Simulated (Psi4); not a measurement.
# UCCSD(T)/cc-pVTZ run of BN (boron nitride)

Aim: the energy change on altering one bond length of BN (boron nitride) at UCCSD(T)/cc-pVTZ, from 2 runs. 

The results are computed with Psi4 1.11.

10 further runs of the same task are left out: 8 that didn't finish, 2 set aside as unsound or not needed.

### 1 Starting point

BN: 2 atoms, total charge 0, spin state triplet. As SMILES, `B#N`. The shape is that of a PBE0-D4/def2-TZVP optimisation.

Bond lengths: B1–N2 1.315 Å.

### 2 A single-point energy at UCCSD(T)/cc-pVTZ

File bn.xyz:

```xyz
2
BN
B      0.000000     0.000000    -0.023520
N      0.000000     0.000000     1.291950
```

File run.py:

```python
import psi4

psi4.set_memory(2200000000)
psi4.set_num_threads(1)
psi4.set_output_file('output.dat', False)

with open('bn.xyz') as f:
    atoms = ''.join(f.readlines()[2:])
geom = psi4.geometry('0 3\n' + atoms + 'symmetry c1')

psi4.set_options({
    'basis': 'cc-pVTZ',
    'reference': 'uhf',
    'puream': True,
    'e_convergence': 1e-09,
    'd_convergence': 1e-08,
    'scf_type': 'pk',
    'num_frozen_docc': 2,
    'maxiter': 100,
})

result, w = psi4.energy("ccsd(t)", molecule=geom, return_wfn=True)
print(f'total energy {result:.8f} hartree = {result * 27.211386:.5f} eV')
```

Launch:

```sh
$ python run.py
```

output.dat:

```text
Psi4 1.11 release

   => Loading Basis Set <=

    Name: CC-PVTZ
    Role: ORBITAL
    Keyword: BASIS

         ---------------------------------------------------------
                                   SCF
                              UHF Reference
                        1 Threads,   2098 MiB Core
         ---------------------------------------------------------

  ==> Geometry <==

    Molecular point group: c1
    Full point group: C_inf_v

    Geometry (in Angstrom), charge = 0, multiplicity = 3:

       Center              X                  Y                   Z               Mass
    ------------   -----------------  -----------------  -----------------  -----------------
         B            0.000000000000     0.000000000000    -0.736460274019    11.009305360000
         N            0.000000000000     0.000000000000     0.579009725981    14.003074004430

  Running in c1 symmetry.

  Rotational constants: A = ************  B =      1.58054  C =      1.58054 [cm^-1]
  Rotational constants: A = ************  B =  47383.48596  C =  47383.48596 [MHz]
  Nuclear repulsion =   14.079532314267903

  Charge       = 0
  Multiplicity = 3
  Electrons    = 12
  Nalpha       = 7
  Nbeta        = 5

  ==> Algorithm <==

  SCF Algorithm Type is PK.
  DIIS enabled.
  MOM disabled.
  Fractional occupation disabled.
  Guess Type is SAD.
  Energy threshold   = 1.00e-09
  Density threshold  = 1.00e-08
  Integral threshold = 1.00e-12

  ==> Primary Basis <==

  Basis Set: CC-PVTZ
    Blend: CC-PVTZ
    Number of shells: 20
    Number of basis functions: 60
    Number of Cartesian functions: 70
    Spherical Harmonics?: true
    Max angular momentum: 3

  ==> Integral Setup <==

  Using in-core PK algorithm.
   Calculation information:
      Number of atoms:                   2
      Number of AO shells:              20
      Number of primitives:             52
      Number of atomic orbitals:        70
      Number of basis functions:        60

      Integral cutoff                 1.00e-12
      Number of threads:                 1

  Performing in-core PK
  Using 3350730 doubles for integral storage.
  We computed 22155 shell quartets total.
  Whereas there are 22155 unique shell quartets.

  ==> DiskJK: Disk-Based J/K Matrices <==

    J tasked:                  Yes
    K tasked:                  Yes
    wK tasked:                  No
    Memory [MiB]:             1573
    Schwarz Cutoff:          1E-12

  Minimum eigenvalue in the overlap matrix is 2.6629151167E-03.
  Reciprocal condition number of the overlap matrix is 6.5441850070E-04.
    Using symmetric orthogonalization.

  ==> Pre-Iterations <==

  SCF Guess: Superposition of Atomic Densities via on-the-fly atomic UHF (no occupation information).

   -------------------------
    Irrep   Nso     Nmo
   -------------------------
     A         60      60
   -------------------------
    Total      60      60
   -------------------------

  ==> Iterations <==

                        Total Energy        Delta E     RMS |[F,P]|

   @UHF iter SAD:   -77.91081356571509   -7.79108e+01   0.00000e+00
   @UHF iter   1:   -78.94625526237181   -1.03544e+00   5.80526e-03 ADIIS/DIIS
   @UHF iter   2:   -78.98229564726415   -3.60404e-02   4.28128e-03 ADIIS/DIIS
   @UHF iter   3:   -79.01318906878123   -3.08934e-02   4.70009e-04 ADIIS/DIIS
   @UHF iter   4:   -79.01436278607173   -1.17372e-03   1.61973e-04 ADIIS/DIIS
   @UHF iter   5:   -79.01467060659627   -3.07821e-04   1.08133e-04 ADIIS/DIIS
   @UHF iter   6:   -79.01487198696125   -2.01380e-04   8.30107e-05 DIIS
   @UHF iter   7:   -79.01506115479738   -1.89168e-04   6.07032e-05 DIIS
   @UHF iter   8:   -79.01520248992024   -1.41335e-04   3.63200e-05 DIIS
   @UHF iter   9:   -79.01526512265795   -6.26327e-05   7.40328e-06 DIIS
   @UHF iter  10:   -79.01526585179049   -7.29133e-07   3.16378e-06 DIIS
   @UHF iter  11:   -79.01526599640611   -1.44616e-07   1.89243e-06 DIIS
   @UHF iter  12:   -79.01526604901414   -5.26080e-08   8.45224e-07 DIIS
   @UHF iter  13:   -79.01526606006955   -1.10554e-08   2.49780e-07 DIIS
   @UHF iter  14:   -79.01526606056434   -4.94794e-10   5.05804e-08 DIIS
   @UHF iter  15:   -79.01526606059448   -3.01412e-11   2.20156e-08 DIIS
   @UHF iter  16:   -79.01526606059662   -2.13163e-12   2.73654e-09 DIIS
  Energy and wave function converged.

  ==> Post-Iterations <==

   @Spin Contamination Metric:   4.623300278E-02
   @S^2 Expected:                2.000000000E+00
   @S^2 Observed:                2.046233003E+00
   @S   Expected:                1.000000000E+00
   @S   Observed:                1.000000000E+00

    Orbital Energies [Eh]
    ---------------------

    Alpha Occupied:

       1A    -15.598892     2A     -7.702211     3A     -1.137055
       4A     -0.592795     5A     -0.511034     6A     -0.492693
       7A     -0.431128

    Alpha Virtual:

       8A      0.082078     9A      0.112417    10A      0.187138
      11A      0.244507    12A      0.288289    13A      0.294080
      14A      0.501801    15A      0.502879    16A      0.518513
[... 14 lines of this table left out ...]
      59A      5.644838    60A      9.114124

    Beta Occupied:

       1A    -15.583780     2A     -7.670519     3A     -1.028609
       4A     -0.514765     5A     -0.439285

    Beta Virtual:

       6A      0.001423     7A      0.009558     8A      0.146091
       9A      0.205613    10A      0.206544    11A      0.336312
      12A      0.348073    13A      0.366988    14A      0.544949
[... 14 lines of this table left out ...]
      57A      5.418914    58A      5.574935    59A      5.664219
      60A      9.138794

    Final Occupation by Irrep:
              A
    DOCC [     5 ]
    SOCC [     2 ]
    NA   [     7 ]
    NB   [     5 ]

  @UHF Final Energy:   -79.01526606059662

   => Energetics <=

    Nuclear Repulsion Energy =             14.0795323142679027
    One-Electron Energy =                -134.4868290063602103
    Two-Electron Energy =                  41.3920306314956790
    Total Energy =                        -79.0152660605966162

  UHF NO Occupations:
  HONO-2 :    5  A 1.9785946
  HONO-1 :    6  A 1.0000000
  HONO-0 :    7  A 1.0000000
  LUNO+0 :    8  A 0.0214054
  LUNO+1 :    9  A 0.0015187
  LUNO+2 :   10  A 0.0004215
  LUNO+3 :   11  A 0.0000007

Computation Completed

Properties will be evaluated at   0.000000,   0.000000,   0.000000 [a0]

Properties computed using the SCF density matrix

 Multipole Moments:

 ------------------------------------------------------------------------------------
     Multipole            Electronic (a.u.)      Nuclear  (a.u.)        Total (a.u.)
 ------------------------------------------------------------------------------------

 L = 1.  Multiply by 2.5417464519 to convert [e a0] to [Debye]
 Dipole X            :         -0.0000000            0.0000000           -0.0000000
 Dipole Y            :          0.0000000            0.0000000            0.0000000
 Dipole Z            :         -1.7637687            0.7006475           -1.0631211
 Magnitude           :                                                    1.0631211

 ------------------------------------------------------------------------------------

	total time  =          2 seconds =       0.03 minutes
 MINTS: Wrapper to libmints.

   Calculation information:
      Number of threads:                 1
      Number of atoms:                   2
      Number of AO shells:              20
      Number of SO shells:              20
      Number of primitives:             52
      Number of atomic orbitals:        70
      Number of basis functions:        60

      Number of irreps:                  1
      Integral cutoff                 1.00e-12
      Number of functions per irrep: [  60 ]

 OEINTS: Overlap, kinetic, potential, dipole, and quadrupole integrals
         stored in file 35.

      Computing two-electron integrals...done
      Computed 335921 non-zero two-electron integrals.
        Stored in file 33.

	Wfn Parameters:
	--------------------
	Wavefunction         = CCSD_T
	Number of irreps     = 1
	Number of MOs        = 60
	Number of active MOs = 58
	AO-Basis             = NONE
	Semicanonical        = false
	Reference            = UHF
	Print Level          = 1

	IRREP	# MOs	# FZDC	# DOCC	# SOCC	# VIRT	# FZVR
	-----	-----	------	------	------	------	------
	 A	   60	    2	    3	    2	    53	    0
	Transforming integrals...
	IWL integrals will be deleted.
	(OO|OO)...
	Presorting SO-basis two-electron integrals.
	Sorting File: SO Ints (nn|nn) nbuckets = 1
	Constructing frozen core operators
	Starting AA/AB first half-transformation.
	Sorting AA/AB half-transformed integrals.
	Starting BB first half-transformation.
	Sorting BB half-transformed integrals.
	First half integral transformation complete.
	Starting AA second half-transformation.
	Starting AB second half-transformation.
	Starting BB second half-transformation.
	Two-electron integral transformation complete.
	(OO|OV)...
	Starting AA second half-transformation.
	Starting AB second half-transformation.
	Starting BB second half-transformation.
	Two-electron integral transformation complete.
	(OO|VV)...
	Starting AA second half-transformation.
	Starting AB second half-transformation.
	Starting BB second half-transformation.
	Two-electron integral transformation complete.
	(OV|OO)...
	Starting AA/AB first half-transformation.
	Sorting AA/AB half-transformed integrals.
	Starting BB first half-transformation.
	Sorting BB half-transformed integrals.
	First half integral transformation complete.
	Starting AA second half-transformation.
	Starting AB second half-transformation.
	Starting BB second half-transformation.
	Two-electron integral transformation complete.
	(OV|OV)...
	Starting AA second half-transformation.
	Starting AB second half-transformation.
	Starting BB second half-transformation.
	Two-electron integral transformation complete.
	(OV|VV)...
	Starting AA second half-transformation.
	Starting AB second half-transformation.
	Starting BB second half-transformation.
	Two-electron integral transformation complete.
	(VV|OO)...
	Starting AA/AB first half-transformation.
	Sorting AA/AB half-transformed integrals.
	Starting BB first half-transformation.
	Sorting BB half-transformed integrals.
	First half integral transformation complete.
	Starting AA second half-transformation.
	Starting AB second half-transformation.
	Starting BB second half-transformation.
	Two-electron integral transformation complete.
	(VV|OV)...
	Starting AA second half-transformation.
	Starting AB second half-transformation.
	Starting BB second half-transformation.
	Two-electron integral transformation complete.
	(VV|VV)...
	Starting AA second half-transformation.
	Starting AB second half-transformation.
	Starting BB second half-transformation.
	Two-electron integral transformation complete.
	Frozen core energy     =    -74.76271016779263

	Size of irrep 0 of <AB|CD> integrals:      1.899 (MW) /     15.191 (MB)
	Total:                                     1.899 (MW) /     15.191 (MB)

	Size of irrep 0 of <ab|cd> integrals:      2.205 (MW) /     17.642 (MB)
	Total:                                     2.205 (MW) /     17.642 (MB)

	Size of irrep 0 of <Ab|Cd> integrals:      8.497 (MW) /     67.978 (MB)
	Total:                                     8.497 (MW) /     67.978 (MB)

	Size of irrep 0 of <IA|BC> integrals:      0.744 (MW) /      5.955 (MB)
	Total:                                     0.744 (MW) /      5.955 (MB)

	Size of irrep 0 of <ia|bc> integrals:      0.499 (MW) /      3.993 (MB)
	Total:                                     0.499 (MW) /      3.993 (MB)

	Size of irrep 0 of <Ia|Bc> integrals:      0.802 (MW) /      6.413 (MB)
	Total:                                     0.802 (MW) /      6.413 (MB)

	Size of irrep 0 of <iA|bC> integrals:      0.463 (MW) /      3.708 (MB)
	Total:                                     0.463 (MW) /      3.708 (MB)

	Size of irrep 0 of tIjAb amplitudes:       0.044 (MW) /      0.350 (MB)
	Total:                                     0.044 (MW) /      0.350 (MB)

	Nuclear Rep. energy          =     14.07953231426790
	SCF energy                   =    -79.01526606059662
	One-electron energy          =    -31.51681133159433
	Two-electron (AA) energy     =      4.03097775018414
	Two-electron (BB) energy     =      1.44288656234594
	Two-electron (AB) energy     =      7.71085881199245
	Two-electron energy          =     13.18472312452253
	Reference energy             =    -79.01526606059653

	total time  =         10 seconds =       0.17 minutes
            **************************
            *                        *
            *        CCENERGY        *
            *                        *
            **************************

    Nuclear Rep. energy (wfn)     =   14.079532314267903
    SCF energy          (wfn)     =  -79.015266060596616
    Reference energy    (file100) =  -79.015266060596531

    Input parameters:
    -----------------
    Wave function   =     CCSD_T
    Reference wfn   =     UHF
    Brueckner       =     No
    Memory (Mbytes) =     2200.0
    Maxiter         =    100
    R_Convergence   =     1.0e-07
    E_Convergence   =     1.0e-09
    Restart         =     Yes
    DIIS            =     Yes
    AO Basis        =     NONE
    ABCD            =     NEW
    Cache Level     =     2
    Cache Type      =     LRU
    Print Level     =     1
    Num. of threads =     1
    # Amps to Print =     10
    Print MP2 Amps? =     No
    Analyze T2 Amps =     No
    Print Pair Ener =     No
    Local CC        =     No
    SCS-MP2         =     False
    SCSN-MP2        =     False
    SCS-CCSD        =     False

MP2 correlation energy -0.2194844812027525
                Solving CC Amplitude Equations
                ------------------------------
  Iter             Energy              RMS        T1Diag      D1Diag    New D1Diag    D2Diag
  ----     ---------------------    ---------   ----------  ----------  ----------   --------
     0        -0.219484481202752    0.000e+00    0.000000    0.000000    0.000000    0.000000
     1        -0.225725821605746    7.983e-02    0.023840    0.000000    0.000000    0.000000
     2        -0.234149476070053    3.402e-02    0.030489    0.000000    0.000000    0.000000
[... 19 lines of this table left out ...]
    22        -0.238691136130930    7.740e-09    0.060074    0.000000    0.000000    0.000000

    Iterations converged.

    Largest TIA Amplitudes:
              4   1        -0.0462616848
              2   0         0.0338586331
              4  13        -0.0307353123
              2   4         0.0177860697
              3   2         0.0104409372
              1   8        -0.0098240045
              3   3        -0.0081380925
              2  12        -0.0077942111
              4  22         0.0073415155
              3   8        -0.0073204487

    Largest Tia Amplitudes:
              1   0        -0.1168546135
              2   2         0.0680409266
              2   6         0.0542533881
              1   5         0.0405910359
              0  19         0.0081900174
              2  23         0.0077877602
              1  11        -0.0069489938
              2  22         0.0068072284
              2  35         0.0055088658
              1  21        -0.0047118654

    Largest TIJAB Amplitudes:
      4   2   1   0        -0.0440807944
      4   3   8   1         0.0255551297
      3   2   8   0        -0.0212991252
      4   2  13   0        -0.0205265068
      4   2  12   1         0.0196312814
      4   2   5   0        -0.0176875034
      4   2   4   1         0.0167912852
      4   2  13  12        -0.0162236551
      4   2   5   4        -0.0157919893
      4   2  17  16         0.0139499772

    Largest Tijab Amplitudes:
      2   1   2   0         0.0195447673
      2   1  16   2        -0.0132238899
      2   1  14   0         0.0118469313
      2   1  16   6        -0.0111266269
      2   1  16  14        -0.0106178921
      2   1   5   2         0.0103027714
      2   1  11   6        -0.0097916676
      2   1  14  10        -0.0093230417
      2   0  18   1         0.0090541420
      1   0   7   1        -0.0089384401

    Largest TIjAb Amplitudes:
      4   2   1   2        -0.0754529929
      4   2   1   6        -0.0468618411
      4   1   1   0         0.0463419119
      2   2   0   2        -0.0449267123
      2   1   0   0         0.0418141458
      4   2   1  14        -0.0391821136
      3   1   0   1         0.0384698310
      4   2  13   2        -0.0375614605
      1   2   1   0        -0.0371029955
      3   2   1   0        -0.0348914157

    SCF energy       (wfn)                    =  -79.015266060596616
    Reference energy (file100)                =  -79.015266060596531

    Opposite-spin MP2 correlation energy      =   -0.162435272112173
    Same-spin MP2 correlation energy          =   -0.057049209090579
    Singles MP2 correlation energy            =   -0.000000000000000
    MP2 correlation energy                    =   -0.219484481202752
      * MP2 total energy                      =  -79.234750541799286

    Opposite-spin CCSD correlation energy     =   -0.185716442451921
    Same-spin CCSD correlation energy         =   -0.052974693679009
    Singles CCSD correlation energy           =    0.000000000000000
    CCSD correlation energy                   =   -0.238691136130930
      * CCSD total energy                     =  -79.253957196727455

            **************************
            *                        *
            *        CCTRIPLES       *
            *                        *
            **************************

    Wave function   =    CCSD_T
    Reference wfn   =      UHF

    Nuclear Rep. energy (wfn)                =   14.079532314267903
    SCF energy          (wfn)                =  -79.015266060596616
    Reference energy    (file100)            =  -79.015266060596531
    CCSD energy         (file100)            =   -0.238691136130930
    Total CCSD energy   (file100)            =  -79.253957196727455

    Number of ijk index combinations:
    Spin Case AAA:                                  10
    Spin Case BBB:                                   1
    Spin Case AAB:                                  30
    Spin Case ABB:                                  15
    AAA (T) energy                             =   -0.000564534934907
    BBB (T) energy                             =   -0.000041332291442
    AAB (T) energy                             =   -0.008296129055472
    ABB (T) energy                             =   -0.003729908657378
    (T) energy                                   =   -0.012631904939199
      * CCSD(T) total energy                     =  -79.266589101666654
```

Standard output:

```text
total energy -79.26658910 hartree = -2156.95375 eV
```

Wall time 1.8 min (1 thread of Intel Xeon at 2.50GHz (Skylake/Cascade Lake), shared host); peak memory 0.38 GiB.

(Continued in part 2 of 2.)
